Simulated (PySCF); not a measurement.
# BH (SMILES [BH]): levels of theory compared

We compute a comparison of 5 runs (B2PLYP/ccECP-cc-pVDZ, M06-2X/ccECP-cc-pVDZ, wB97X-V/ccECP-cc-pVDZ, CISD/ccECP-cc-pVDZ, CCSD(T)/ccECP-cc-pVDZ) of BH. Input form: a Python script.

Program for the calculation: PySCF 2.14.0.

12 further runs of the same task are left out: 12 set aside as unsound or not needed.

## (1) The system as given

BH has 2 atoms, charge 0, and is taken as a singlet. SMILES: `[BH]`. The B1–H2 distance was set to 1.479 Å, away from the relaxed value.

Bond lengths: B1–H2 1.479 Å.

## (2) A single-point energy at B2PLYP/ccECP-cc-pVDZ (core potential) (run 1)

input.py reads:

```python
from pyscf import gto, dft, mp

mol = gto.M(
    atom='''
B      0.000000     0.000000    -0.465817
H      0.000000     0.000000     2.328898
''',
    spin=0,
    ecp='ccecp',
    verbose=4,
    basis='ccecp-cc-pvdz',
    unit='bohr',
    max_memory=1860,
)

myscf = dft.RKS(mol, xc='0.53*HF + 0.47*B88, 0.73*LYP')
myscf.conv_tol = 1e-10
myscf.grids.level = 5
myscf.kernel()
if not myscf.converged:
    myscf = myscf.newton().run(myscf.mo_coeff, myscf.mo_occ)

pt = mp.MP2(myscf).run()
e_final = myscf.e_tot + 0.27 * pt.e_corr
print('PT2 part  %.8f' % (0.27 * pt.e_corr))
print('Final energy', e_final)
```

Run with:

```console
$ OMP_NUM_THREADS=1 python input.py
```

Output:

```text
PySCF version 2.14.0

[... 66 lines left out ...]
converged SCF energy = -3.18332435682128
[... 1 line left out ...]
******** <class 'pyscf.mp.mp2.RMP2'> ********
nocc = 2, nmo = 18
E(RMP2) = -3.26538462557945  E_corr = -0.0820602687581736
E(SCS-RMP2) = -3.27779860046285  E_corr = -0.0944742436415713
E_corr(same-spin) = -0.00461316792488884
E_corr(oppo-spin) = -0.0774471008332847
PT2 part  -0.02215627
Final energy -3.205480629385987
```

Run time: 0.98 s. Hardware: 1 thread of Arm Neoverse V2, shared host; peak memory 0.16 GiB.

## (3) The energy at M06-2X/ccECP-cc-pVDZ (core potential) (run 2)

run.py reads:

```python
from pyscf import gto, dft

molecule = gto.Mole()
molecule.atom = '''
B      0.000000     0.000000    -0.465817
H      0.000000     0.000000     2.328898
'''
molecule.unit = 'bohr'
molecule.charge = 0
molecule.basis = 'ccecp-cc-pvdz'
molecule.max_memory = 1860
molecule.verbose = 3
molecule.ecp = {'B': 'ccecp', 'H': 'ccecp'}
molecule.build()

calc0 = dft.RKS(molecule, xc='m06-2x')
calc0.grids.level = 5
calc0.conv_tol = 1e-10
calc0.kernel()
if not calc0.converged:
    calc0 = calc0.newton().run(calc0.mo_coeff, calc0.mo_occ)

etot = calc0.e_tot
print(f'total energy: {etot:.8f} hartree')
```

Run with:

```console
$ OMP_NUM_THREADS=1 python run.py
```

Output:

```text
converged SCF energy = -3.20921037175507
total energy: -3.20921037 hartree
```

Run time: 1.2 s. Hardware: 1 thread of Arm Neoverse V2, shared host; peak memory 0.17 GiB.

Runs 3 to 4 aren't shown in full; the table further down has their settings and results.

## (4) A single-point energy at CCSD(T)/ccECP-cc-pVDZ (core potential) (run 5)

calc.py reads:

```python
from pyscf import gto, cc

mol = gto.M(
    atom='''
B      0.000000     0.000000    -0.465817
H      0.000000     0.000000     2.328898
''',
    max_memory=1860,
    unit='bohr',
    verbose=4,
    ecp={'B': 'ccecp', 'H': 'ccecp'},
    spin=0,
    basis='ccecp-cc-pvdz',
    charge=0,
)

mf = mol.RHF()
mf.conv_tol = 1e-10
mf.kernel()
if not mf.converged:
    mf = mf.newton().run(mf.mo_coeff, mf.mo_occ)

mycc = cc.CCSD(mf)
mycc.kernel()
e_t = mycc.ccsd_t()
etot = mycc.e_tot + e_t
print('E = %.10f Eh' % etot)
```

Run with:

```console
$ OMP_NUM_THREADS=1 python calc.py
```

Output:

```text
PySCF version 2.14.0

[... 50 lines left out ...]
converged SCF energy = -3.12268739958637
[... 11 lines left out ...]
Init t2, MP2 energy = -3.18551819632649  E_corr(MP2) -0.0628307967401213
[... 12 lines left out ...]
CCSD converged
[... 2 lines left out ...]
E = -3.2171325972 Eh
```

Run time: 0.64 s. Hardware: 1 thread of Arm Neoverse V2, shared host; peak memory 0.12 GiB.

## (5) Overview of the runs

| run | level | frozen core orbitals | nlc grid | energy (Eh) | dipole moment (D) of the reference | HOMO energy (eV) | LUMO energy (eV) | wall time |
| --- | --- | --- | --- | --- | --- | --- | --- | --- |
| 1 | B2PLYP/ccECP-cc-pVDZ (core potential) | 0 | – | -3.205481 | 0.93 | -7.86 | -0.92 | 0.98 s |
| 2 | M06-2X/ccECP-cc-pVDZ (core potential) | – | – | -3.209210 | 1.03 | -7.84 | -0.88 | 1.2 s |
| 3 | wB97X-V/ccECP-cc-pVDZ (core potential) | – | 1 | -3.218106 | 0.97 | -9.20 | -0.04 | 2.6 s |
| 4 | CISD/ccECP-cc-pVDZ (core potential) | 0 | – | -3.212562 | 0.99 | -9.56 | 1.26 | 0.5 s |
| 5 | CCSD(T)/ccECP-cc-pVDZ (core potential) | 0 | – | -3.217133 | 0.99 | -9.56 | 1.26 | 0.64 s |

## (6) Results

```
                                    quantity        value
                         run 5: total energy  -3.21713 Eh
 run 5: dipole moment (Hartree–Fock density)       0.99 D
  run 5: HOMO energy (Hartree–Fock orbitals)     -9.56 eV
  run 5: LUMO energy (Hartree–Fock orbitals)      1.26 eV
run 5: HOMO–LUMO gap (Hartree–Fock orbitals)     10.82 eV
                   run 5: correlation energy    -94.4 mEh
                       run 5: (T) correction    -1.56 mEh
                        run 5: T1 diagnostic        0.016
```

In words: Over runs 1, 2, 3 the dipole moment (its size) runs from 0.93 D (B2PLYP/ccECP-cc-pVDZ) to 1.03 D (M06-2X/ccECP-cc-pVDZ). A double hybrid's value is that of its SCF part. Over runs 1, 2, 3 the HOMO–LUMO gap runs from 6.93 eV (B2PLYP/ccECP-cc-pVDZ) to 9.17 eV (wB97X-V/ccECP-cc-pVDZ). Totals of different functionals can't be ranked against each other. All runs together took 5.9 s, the longest 2.6 s.
